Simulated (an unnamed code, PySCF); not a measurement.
System: sum formula Si2H3F3, charge 0, multiplicity 1. SMILES: F[SiH2][SiH](F)F
Coordinates optimised at B3LYP-D3(BJ)/def2-TZVP (unnamed code):
```
Si
F 1 1.5979
F 1 1.6002 2 107.34
H 1 1.4757 2 107.51 3 115.67
Si 1 2.3559 4 116.60 2 -123.62
F 5 1.6107 1 108.26 4 55.01
H 5 1.4790 6 108.57 1 -120.90
H 5 1.4800 7 110.01 6 118.13
```


Quantity: enthalpy of formation at 298 K (from the atomisation energy, B3LYP-D3(BJ)/def2-TZVP harmonic zero-point and thermal terms from PySCF, and the atoms' enthalpies of formation in the G2/97 table, which holds older values for B and Si; no spin-orbit terms, and no core term in the frozen-core levels), in kcal/mol. Valence correlation only, unless marked. Open shells are spin-unrestricted. No spin-orbit coupling. Non-relativistic. The coupled-cluster limit lacks core correlation, which all-electron functionals hold. CBS(X,Y): correlation extrapolated as X^-3; Hartree-Fock from the larger set.

```tsv
level	program	enthalpy of formation at 298 K (kcal/mol)
r2SCAN/def2-TZVPD	unnamed code	-259.7
B97M-V/def2-TZVPD	unnamed code	-261.0
```

Question: Predict the CCSD(T)/CBS(aug-cc-pV(T+d)Z,aug-cc-pV(Q+d)Z) result (unnamed code).

Answer: -269.2 kcal/mol, so B97M-V/def2-TZVPD differs from it by 8.2 kcal/mol.
